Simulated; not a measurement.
## A barrier at the coupled-cluster level

Start structure (CH$_{3}$S, doublet), relaxed at PBE0-D4/def2-TZVP:

H1  (-0.951, 0.258, -0.529)
C2  (0.029, 0.117, -0.059)
S3  (-0.060, -1.421, 0.837)
H4  (0.776, 0.082, -0.853)
H5  (0.205, 0.964, 0.604)
(Å)

The step: CH₃S ([CH3][S]) → CH₃S ([CH2][SH]); bonds formed: H1–S3; bonds broken: H1–C2. Program: an electronic-structure code. Basis: def2-TZVPP and def2-QZVPP. Cores are frozen in the correlated methods; orbitals are unrestricted. Extrapolation: Hartree–Fock as exp(−7.88 √X), correlation as X^−2.97. Energies below are by CCSD(T) at an estimated basis limit (MP2 extrapolated from triple and quadruple zeta, plus CCSD(T) − MP2 in triple zeta).

Question: What are the electronic barrier and the energy of the step, from the start structure to the end structure? (To be estimated.)

Answer: Computed: Barrier 1.743 eV; step energy 0.442 eV (uphill); reverse barrier, their difference, 1.301 eV. Barrier and step energy count from the start structure, the reverse barrier from the end structure.

The saddle point: One imaginary mode of 1556i cm⁻¹.
```csv
pair,start (Å),saddle (Å),end (Å)
H1–S3,2.34,1.44,1.34
H1–C2,1.10,1.48,2.32
```

Zero-point energy (harmonic, PBE0-D4): ZPE is 0.968 eV at the start and 0.797 eV at the saddle, so the barrier goes from 1.743 to 1.572 eV.

First-order rate constant out of the start structure at 898 K by transition-state theory, with harmonic vibrational free energies alone and no tunnelling: ΔA‡ = 1.546 eV, so k = (kB T/h) exp(−ΔA‡/kB T) ≈ 10^5 s⁻¹ (an order of magnitude at best: rotation, the number of equivalent paths and anharmonicity are left out).

T1 diagnostic: at most 0.020. ⟨S²⟩ of the unrestricted Hartree–Fock references: 0.76 to 0.81 (a pure state has 0.75). The unrestricted reference is spin-contaminated, which hurts MP2 most.

Labels in which every atom is bracketed show which atoms are joined, not bond orders.

For scale, one of the runs: CCSD(T)/def2-TZVPP, 115 basis functions, launched by `dft run in.yaml --threads 2 --pin off --events-out ev --progress --plain --max-ram 4352MiB`. Time: 12 s of wall clock on 2 CPU threads of an Arm Neoverse V1; the host was shared. Peak host memory: 0.89 GiB.
